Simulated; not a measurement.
# One shape, several levels: doublet CH5B+

We compute a comparison of 6 runs (U-wB97X/STO-3G, UCAM-B3LYP/STO-3G, UPBE/STO-3G, USVWN5/STO-3G, UMP2/STO-3G, UBCCD(T)/STO-3G) of doublet CH5B+. 

The results are computed with an electronic-structure code.

53 further runs of the same task are left out: 53 set aside as unsound or not needed.

## (1) The structure to begin with

CH5B+: 7 atoms, total charge +1, spin state doublet. SMILES of the parent species: `[H]B([H])C`. The shape is that of a GFN2-xTB optimisation. That shape belongs to the parent species and isn't relaxed for this state.

Bond lengths: B1–C4 1.565 Å, B1–H2 1.170 Å, B1–H3 1.170 Å, C4–H5 1.093 Å, C4–H6 1.087 Å, C4–H7 1.088 Å. Angles: B1–C4–H5 107.0°, B1–C4–H6 114.5°, B1–C4–H7 113.9°, H2–B1–C4 120.0°, H3–B1–C4 120.6°, H5–C4–H6 106.4°, H5–C4–H7 105.8°, H6–C4–H7 108.6°, H2–B1–H3 119.4°.

## (2) A single-point energy at U-wB97X/STO-3G (run 1)

Contents of in.yaml:

```yaml
crystal:
  periodic: [false, false, false]
  atoms:
    - {symbol: B, position_ang: [0.444840, 0.781100, 0.006260]}
    - {symbol: H, position_ang: [1.614940, 0.782320, 0.008990]}
    - {symbol: H, position_ang: [-0.129680, 1.798100, -0.061390]}
    - {symbol: C, position_ang: [-0.337160, -0.573970, 0.039720]}
    - {symbol: H, position_ang: [-0.405600, -0.929380, -0.991140]}
    - {symbol: H, position_ang: [-1.358290, -0.496260, 0.405500]}
    - {symbol: H, position_ang: [0.170950, -1.361910, 0.592050]}
basis:
  gaussian:
    orbitals: STO-3G
total_charge: 1
magnetization:
  spin_polarized: true
  initial_magnetization: 1
hamiltonian:
  xc: {name: wB97X}
accuracy: high
```

Run with:

```sh
$ dft run in.yaml --threads 1 --pin off --max-ram 2610MiB --events-out events.jsonl --progress --plain --runs-dir runs
```

Standard output:

```text
Warning: RAYON_NUM_THREADS=1 ignored (pool sized by the plan → 1); use --threads N
Functional definition: wB97X
  name "wB97X"
  parameter omega = 0.3/bohr
  parameter cx = 0.157706
  parameter cx1 = 0.726479
  parameter cx2 = 1.04760
  parameter cx3 = -5.70635
  parameter cx4 = 13.2794
  parameter css1 = -4.33879
  parameter css2 = 18.2308
  parameter css3 = -31.7430
  parameter css4 = 17.2901
  parameter cos1 = 2.37031
  parameter cos2 = -11.3995
  parameter cos3 = 6.58405
  parameter cos4 = -3.78132
  exchange = spin_sum(e_x_unif_sr(omega)*poly(b97_u_x, 1 - cx, cx1, cx2, cx3, cx4)) + cx*exact_x_sr(omega)
      + exact_x_lr(omega)
  correlation = spin_sum(e_c_pw_same_spin*poly(b97_u_same, 1, css1, css2, css3, css4))
      + integral(e_c_pw_opposite_spin*poly(b97_u_opposite, 1, cos1, cos2, cos3, cos4))
253 factors; integrals over basis functions are off by at most 1.4e-8 eV
146 factors; integrals over basis functions are off by at most 1.1e-9 eV
mean field evaluation 1: about -1759.5951 eV, gradient 1.4e1 eV
mean field evaluation 2: about -1760.6267 eV, gradient 9.5e0 eV
mean field evaluation 4: about -1761.1582 eV, gradient 3.0e-1 eV
mean field evaluation 8: about -1761.0997 eV, gradient 3.8e-2 eV
mean field evaluation 16: about -1761.1157 eV, gradient 6.3e-3 eV
mean field evaluation 32: about -1761.0976 eV, gradient 2.2e-3 eV
mean field -1761.11540203 eV, -64.7197972977 hartree, gradient 8.1e-8 eV, S^2 0.753009; 2 other end points of the search recorded, 0 dependent functions left out
reference -1761.11540042 eV, -64.7197972385 hartree; 8, 7 occupied and 7, 8 virtual orbitals, 253 factors
Total energy: -1761.11540042 eV, -64.7197972385 hartree
```

Run time: 17 s. Hardware: 1 thread of Arm Neoverse V2, shared host; peak memory 0.38 GiB.

## (3) The energy at UCAM-B3LYP/STO-3G (run 2)

Contents of job.yaml:

```yaml
basis:
  gaussian:
    orbitals: STO-3G
crystal:
  periodic: [false, false, false]
  atoms:
    - symbol: B
      position_ang: [0.444840, 0.781100, 0.006260]
    - symbol: H
      position_ang: [1.614940, 0.782320, 0.008990]
    - symbol: H
      position_ang: [-0.129680, 1.798100, -0.061390]
    - symbol: C
      position_ang: [-0.337160, -0.573970, 0.039720]
    - symbol: H
      position_ang: [-0.405600, -0.929380, -0.991140]
    - symbol: H
      position_ang: [-1.358290, -0.496260, 0.405500]
    - symbol: H
      position_ang: [0.170950, -1.361910, 0.592050]
total_charge: 1
magnetization:
  spin_polarized: true
  initial_magnetization: 1
hamiltonian:
  xc: {name: CAM-B3LYP}
accuracy: high
```

Run with:

```sh
$ dft run job.yaml --threads 1 --pin off --max-ram 2610MiB --events-out events.jsonl --progress --plain --runs-dir runs
```

Standard output, shortened:

```text
Warning: RAYON_NUM_THREADS=1 ignored (pool sized by the plan → 1); use --threads N
Functional definition: CAM-B3LYP
  name "CAM-B3LYP"
[...]
253 factors; integrals over basis functions are off by at most 1.4e-8 eV
158 factors; integrals over basis functions are off by at most 8.2e-10 eV
[...]
mean field -1760.04111201 eV, -64.6803178678 hartree, gradient 3.6e-8 eV, S^2 0.754274; 2 other end points of the search recorded, 0 dependent functions left out
reference -1760.04112613 eV, -64.6803183865 hartree; 8, 7 occupied and 7, 8 virtual orbitals, 253 factors
Total energy: -1760.04112613 eV, -64.6803183865 hartree
```

It took 2.4 s on 1 thread of Arm Neoverse V2, shared host; peak memory 0.13 GiB.

Run 3 isn't shown in full; the table further down has it.

## (4) A single-point energy at USVWN5/STO-3G (run 4)

Contents of run.yaml:

```yaml
crystal:
  periodic: [false, false, false]
  atoms:
    - {symbol: B, position_ang: [0.444840, 0.781100, 0.006260]}
    - {symbol: H, position_ang: [1.614940, 0.782320, 0.008990]}
    - {symbol: H, position_ang: [-0.129680, 1.798100, -0.061390]}
    - {symbol: C, position_ang: [-0.337160, -0.573970, 0.039720]}
    - {symbol: H, position_ang: [-0.405600, -0.929380, -0.991140]}
    - {symbol: H, position_ang: [-1.358290, -0.496260, 0.405500]}
    - {symbol: H, position_ang: [0.170950, -1.361910, 0.592050]}
basis:
  gaussian:
    orbitals: STO-3G
total_charge: 1
magnetization:
  spin_polarized: true
  initial_magnetization: 1
hamiltonian:
  xc: {name: SVWN5}
accuracy: high
```

Run with:

```sh
$ dft run run.yaml --threads 1 --pin off --max-ram 2610MiB --events-out events.jsonl --progress --plain --runs-dir runs
```

Standard output:

```text
Warning: RAYON_NUM_THREADS=1 ignored (pool sized by the plan → 1); use --threads N
Functional definition: SVWN5
  name "SVWN5"
  exchange = slater_x
  correlation = vwn5_c
253 factors; integrals over basis functions are off by at most 1.4e-8 eV
mean field evaluation 1: about -1740.1855 eV, gradient 2.0e1 eV
mean field evaluation 2: about -1728.8711 eV, gradient 4.3e1 eV
mean field evaluation 4: about -1742.6541 eV, gradient 3.8e0 eV
mean field evaluation 8: about -1742.7303 eV, gradient 1.7e-1 eV
mean field evaluation 16: about -1742.7306 eV, gradient 1.8e-5 eV
mean field evaluation 32: about -1742.2226 eV, gradient 6.6e0 eV
mean field -1742.73059215 eV, -64.0441679964 hartree, gradient 6.0e-8 eV, S^2 0.750831; 3 other end points of the search recorded, 0 dependent functions left out
reference -1742.73059419 eV, -64.0441680712 hartree; 8, 7 occupied and 7, 8 virtual orbitals, 253 factors
Total energy: -1742.73059419 eV, -64.0441680712 hartree
```

Wall time 0.9 s (1 thread of Arm Neoverse V2, shared host); peak memory 0.1 GiB.

Run 5 isn't shown in full; the table further down has it.

## (5) The energy at UBCCD(T)/STO-3G (run 6)

Contents of input.yaml:

```yaml
crystal:
  periodic: [false, false, false]
  atoms:
    - {symbol: B, position_ang: [0.444840, 0.781100, 0.006260]}
    - {symbol: H, position_ang: [1.614940, 0.782320, 0.008990]}
    - {symbol: H, position_ang: [-0.129680, 1.798100, -0.061390]}
    - {symbol: C, position_ang: [-0.337160, -0.573970, 0.039720]}
    - {symbol: H, position_ang: [-0.405600, -0.929380, -0.991140]}
    - {symbol: H, position_ang: [-1.358290, -0.496260, 0.405500]}
    - {symbol: H, position_ang: [0.170950, -1.361910, 0.592050]}
basis:
  gaussian: {orbitals: STO-3G}
total_charge: 1
magnetization: {spin_polarized: true, initial_magnetization: 1}
correlation: {method: bccd_t, frozen_orbitals: {B: 1, C: 1, H: 0}}
accuracy: high
scf: {omitted_lower_state_checks: [cluster_reference, increment]}
```

Run with:

```sh
$ dft run input.yaml --threads 1 --pin off --max-ram 2610MiB --events-out events.jsonl --progress --plain --runs-dir runs
```

Standard output, shortened:

```text
Warning: RAYON_NUM_THREADS=1 ignored (pool sized by the plan → 1); use --threads N
Functional definition: HF
  name "HF"
[...]
253 factors; integrals over basis functions are off by at most 1.4e-8 eV
[...]
mean field -1748.86578898 eV, -64.2696323214 hartree, gradient 2.4e-8 eV, S^2 0.754649; 4 other end points of the search recorded, 0 dependent functions left out
2 core orbitals not correlated: weight in the atoms' cores, before any rotation towards them, 1.000 or more for the frozen orbitals, at most 0.000 for the correlated occupied ones
reference -1748.86578898 eV, -64.2696323214 hartree; 6, 5 occupied and 7, 8 virtual orbitals, 253 factors
second order -2.13756135 eV of doubles, -0.00000000 eV of singles
cycle   1  -2.69708618 eV  change   -5.6e-1 eV  update   5.6e-2
[...]
cycle  29  -2.98670808 eV  change  -3.2e-10 eV  update  6.8e-10
perturbative correction -0.02897104 eV, -0.0010646662 hartree
Total energy: -1751.88146811 eV, -64.3804564852 hartree
Checks for a lower state left out: cluster_reference, increment
```

It took 0.22 s on 1 thread of Arm Neoverse V2, shared host.

## (6) The series

| run | level | frozen core orbitals | energy (Eh) | ⟨S²⟩ | wall time |
| --- | --- | --- | --- | --- | --- |
| 1 | U-wB97X/STO-3G | – | -64.719797 | 0.753 | 17 s |
| 2 | UCAM-B3LYP/STO-3G | – | -64.680318 | 0.754 | 2.4 s |
| 3 | UPBE/STO-3G | – | -64.634958 | 0.752 | 1.8 s |
| 4 | USVWN5/STO-3G | – | -64.044168 | 0.751 | 0.9 s |
| 5 | UMP2/STO-3G | 2 | -64.348186 | 0.755 | 0.1 s |
| 6 | UBCCD(T)/STO-3G | 2 | -64.380456 | 0.755 | 0.22 s |

## (7) Summary of results

| quantity | value |
| --- | --- |
| run 6: total energy | -64.38046 Eh |
| run 6: correlation energy (2 core orbitals frozen) | -110.8 mEh |
| run 6: (T) correction | -1.06 mEh |
| run 6: ⟨S²⟩ of the reference determinant | 0.755 |

What this shows: Totals of different functionals can't be ranked against each other. In runs 1, 2, 3, 4, 5, 6 the basis is minimal, so the values are rough. All runs together took 22 s, the longest 17 s.
